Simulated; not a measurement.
# How the Voigt–Reuss–Hill bulk modulus of α-quartz (SiO2) moves with the method

No measured value is used here.

```json
[
 {"level (code)": "LDA", "value (GPa)": "34.6", "cell (Å³/atom)": "12.22"},
 {"level (code)": "PBE", "value (GPa)": "31.8", "cell (Å³/atom)": "13.38"},
 {"level (code)": "PBEsol", "value (GPa)": "31.3", "cell (Å³/atom)": "12.84"},
 {"level (code)": "r²SCAN", "value (GPa)": "37.9", "cell (Å³/atom)": "12.62"},
 {"level (code)": "HSE06", "value (GPa)": "32.1", "cell (Å³/atom)": "13.07"}
]
```

Each level is taken at its own relaxed cell. Cutoffs differ between the levels. The program's density-functional and Hartree–Fock values are scalar-relativistic unless marked +SOC, with PAW data made under PBE.

The program is a first-principles code.
